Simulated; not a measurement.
Input file:

```yaml
crystal:
  periodic: [false, false, false]
  atoms:
    - {symbol: Ge, position_ang: [0.000000, 0.000000, 0.000000]}
    - {symbol: C, position_ang: [0.000000, 0.000000, 1.912799]}
basis:
  gaussian: {orbitals: cc-pVTZ}
total_charge: 1
magnetization: {spin_polarized: true, initial_magnetization: 1}
correlation: {method: ccsd_t, electrons: outside_noble_gas}
```

```sh
$ dft run in.yaml --threads 1 --pin off --events-out ev --progress --plain --max-ram 3968MiB --backend cpu
```

(1) Roughly how long does this take on 1 thread of AMD EPYC 7R13, shared host, and how much host memory?

```
467 factors; integrals over basis functions are off by at most 7.8e-4 eV
mean field evaluation 1: about -57486.0232 eV, gradient 2.4e1 eV
mean field evaluation 2: about -57486.1015 eV, gradient 2.3e1 eV
mean field evaluation 4: about -57490.2479 eV, gradient 2.6e0 eV
mean field evaluation 8: about -57490.5490 eV, gradient 1.3e0 eV
mean field evaluation 16: about -57491.7009 eV, gradient 5.3e-4 eV
mean field evaluation 32: about -57491.7008 eV, gradient 3.7e-2 eV
mean field evaluation 64: about -57490.7321 eV, gradient 2.3e-3 eV
mean field evaluation 96: about -57492.9752 eV, gradient 3.8e-5 eV
mean field evaluation 128: about -57490.4870 eV, gradient 4.4e-2 eV
mean field evaluation 160: about -57491.7008 eV, gradient 8.8e-3 eV
...
mean field evaluation 2240: about -57492.4052 eV, gradient 2.0e0 eV
mean field evaluation 2272: about -57491.4064 eV, gradient 6.8e-2 eV
mean field evaluation 2304: about -57492.7764 eV, gradient 1.6e-2 eV
mean field evaluation 2336: about -57491.8182 eV, gradient 4.8e-2 eV
mean field evaluation 2368: about -57491.7009 eV, gradient 1.9e-3 eV
mean field evaluation 2400: about -57491.8073 eV, gradient 1.1e-3 eV
mean field evaluation 2432: about -57491.4060 eV, gradient 2.9e-2 eV
mean field evaluation 2464: about -57486.8636 eV, gradient 1.6e1 eV
mean field evaluation 2496: about -57491.6156 eV, gradient 5.1e-4 eV
mean field -57492.97517457 eV, -2112.8278675271 hartree, gradient 2.4e-6 eV, S^2 1.866154; 26 other end points of the search recorded, 0 dependent functions left out
determinant -57492.97517457 eV, -2112.8278675271 hartree, with singles and doubles -57497.53388659 eV, -2112.9953971038 hartree
determinant -57492.77641748 eV, -2112.8205633389 hartree, with singles and doubles -57497.56373361 eV, -2112.9964939616 hartree
determinant -57492.75649972 eV, -2112.8198313748 hartree, with singles and doubles -57497.52995488 eV, -2112.9952526161 hartree
determinant -57491.81835497 eV, -2112.7853551909 hartree, with singles and doubles -57496.78161019 eV, -2112.9677514561 hartree
determinant -57491.70087347 eV, -2112.7810378257 hartree, with singles and doubles -57496.24363584 eV, -2112.9479812633 hartree
determinant -57491.61555142 eV, -2112.7779022980 hartree, with singles and doubles -57496.49041695 eV, -2112.9570503018 hartree
determinant -57491.40640489 eV, -2112.7702163047 hartree, with singles and doubles -57496.81530301 eV, -2112.9689896443 hartree
determinant -57491.40597618 eV, -2112.7702005499 hartree, with singles and doubles -57496.83285957 eV, -2112.9696348360 hartree
determinant -57490.73211851 eV, -2112.7454367375 hartree, with singles and doubles -57496.17019474 eV, -2112.9452823528 hartree
determinant -57489.84046457 eV, -2112.7126690597 hartree, with singles and doubles -57494.06312465 eV, -2112.8678489552 hartree
determinant -57489.57425262 eV, -2112.7028859508 hartree, with singles and doubles -57494.04497237 eV, -2112.8671818713 hartree
determinant -57492.97517457 eV, -2112.8278675271 hartree, with singles and doubles -57497.50789812 eV, -2112.9944420453 hartree
determinant -57492.77641748 eV, -2112.8205633389 hartree, with singles and doubles -57497.52491526 eV, -2112.9950674138 hartree
determinant -57492.75649972 eV, -2112.8198313748 hartree, with singles and doubles -57497.49035200 eV, -2112.9937972373 hartree
15 core orbitals not correlated: weight in the atoms' cores, before any rotation towards them, 0.999 or more for the frozen orbitals, at most 0.001 for the correlated occupied ones
reference -57492.77641748 eV, -2112.8205633389 hartree; 4, 3 occupied and 54, 55 virtual orbitals, 467 factors
second order -3.70966103 eV of doubles, -0.00000000 eV of singles
cycle   1  -4.74849862 eV  change   -8.4e-7 eV  update   5.3e-6
perturbative correction -0.36325302 eV, -0.0133493024 hartree
WARN: the results are in doubt because among natural orbitals full CI differs from the method by +1.184 eV
Total energy: -57497.88816913 eV, -2113.0084167471 hartree
In doubt: among natural orbitals full CI differs from the method by +1.184 eV
```

Answers

(1) 52 s wall and 0.23 GiB.
